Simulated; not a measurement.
Relaxing VCo

These are results of an electronic-structure code, DFT PBE, scalar-relativistic, plane waves, PAW, not measurements.

The start puts VCo on the tungsten carbide structure type (P-6m2, No. 187), with V in place of W, Co in place of C, at a guessed volume.

Input of the last, converged step (default PAW datasets):

```yaml
crystal:
  lattice:
    - [2.5740384861, 0.0, 0.0]
    - [-1.287019243, 2.2291827193, 0.0]
    - [0.0, 0.0, 4.0959782932]
  atoms:
    - { symbol: V, position: [0.0, 0.0, 0.0] }
    - { symbol: Co, position: [0.6666666667, 0.3333333333, 0.5] }
basis:
  ecutwfc: 420
kpoints:
  mp_grid: { grid: [24, 24, 14] }
hamiltonian:
  xc: pbe
scf:
  occupations: { method: gaussian, width: 0.1 }
output:
  forces: true
  stress: true
  eigenvalues: true
relax:
  adjacent_minimum: "off"
  f_tol: 0.01
  max_steps: 80
  cell: { stress_tol: 0.05 }
```

Launched as:

```bash
dft run input.yaml --threads 1 --pin off --max-ram 2560MiB --backend cpu --events-out ev --progress --plain --runs-dir out
```

The run took 68 s on 1 thread of Intel(R) Xeon(R) 6975P-C (Granite Rapids), with other jobs on the host, peak memory 0.61 GiB.

End of the output:

```
SCF converged after 6 iterations
Free energy (F): -8038.503200 eV
Harris-Foulkes:  -8038.503200 eV  (|F-HF|=3.64e-12)
Internal energy: -8038.489085 eV  (E = F + TS)
E sigma→0 (E₀):  -8038.496143 eV
Entropy (-TS):   -0.014116 eV (-7.058 meV/atom)
Fermi energy:    18.230431 eV
--- Per-component energies (eV) ---
  E_band       = -374.230041
  E_kinetic    = 793.471850
  E_local      = -3839.696777  (includes V_loc(G=0)·N_el)
  E_nonlocal   = 406.962286
  E_hartree    = 1661.537378
  E_xc         = -290.432905
  E_vxc        = -371.897092  (∫ρ·V_xc dr)
  E_paw        = -2627.455305  (= ΣΔE_a)
  E_vpaw       = -686.145401  (= ΣTr[D̂ρ^β])
  E_aug_tail   = 0.000331  (compensation charges beyond the density's cutoff)
  E_ewald      = -4142.875942
  E_smearing   = -0.014116  (= −TS)
  E_closure    = 0.000000  (closes the sum)
  Σ components = -8038.503200   (vs F -8038.503200, Δ=0.00e0)
--- Forces (eV/Å), atoms counted from 1 ---
  atom   1  V      0.00000000     0.00000000     0.00000000
  atom   2  Co     0.00000000     0.00000000     0.00000000
  max |Σ_I F_I| component: 4.97e-17 eV/Å
--- Stress (GPa, compression-positive) ---
       -0.004464       0.000000       0.000000
        0.000000      -0.004464       0.000000
        0.000000       0.000000       0.023505
  P = ⅓ Tr σ = 0.0049 GPa (0.049 kbar)
--- Relaxed structure (5 steps of the walk, 5 accepted, 1 SCFs on fresh bases) ---
  F+E_penalty+E_count = -8038.50320036 eV   max|allowed force component| = 3.065e-17 eV/Å   (the final SCF, on the basis selected at the relaxed cell)
  cell:  # Å, volume = 23.5254 Å³
    - [2.560931, 0.000000, 0.000000]
    - [-1.280466, 2.217832, 0.000000]
    - [0.000000, 0.000000, 4.141996]
  atoms:
    - { symbol: V, position: [0.000000, 0.000000, 0.000000] }
    - { symbol: Co, position: [0.666667, 0.333333, 0.5] }
```

Absolute energies hang on the potentials; compare differences alone.

The result has space group P-6m2 (No. 187). Around V lie 6 Co at 2.54 Å and 6 V at 2.56 Å; around Co lie 6 V at 2.54 Å and 6 Co at 2.56 Å.

Against the elements it lies at 0.03 eV/atom. Energies over the elements count from the elements' standard structures at the same level, with no empirical corrections.

For metals, differences of a few meV/atom aren't resolved.

A structure relaxed within its symmetry needn't be a true minimum.